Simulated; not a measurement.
A calculation on chalcopyrite AgAlSe₂ returned lattice constant a 6.009 Å, lattice parameter c 10.993 Å, cohesive energy 3.42 eV/atom, formation enthalpy -0.771 eV/atom.

Q: Which level of theory produced these numbers?
(A) r²SCAN
(B) PBE
(C) HSE06
(D) PBEsol

A: C, HSE06

The others give: r²SCAN 6.003 Å, 10.929 Å, 3.62 eV/atom, -0.740 eV/atom; PBEsol 5.907 Å, 11.029 Å, 3.80 eV/atom, -0.570 eV/atom; PBE 6.029 Å, 11.122 Å, 3.42 eV/atom, -0.619 eV/atom.

Unless a cell is named, each level is at its own relaxed cell (HSE06 24.81, PBE 25.27, PBEsol 24.05, r²SCAN 24.61 Å³/atom).

Caveats: an element that serves as reference has a cell well above its measured volume (r²SCAN, PBE). The program's density-functional and Hartree–Fock values are scalar-relativistic unless marked +SOC, with PAW data made under PBE.
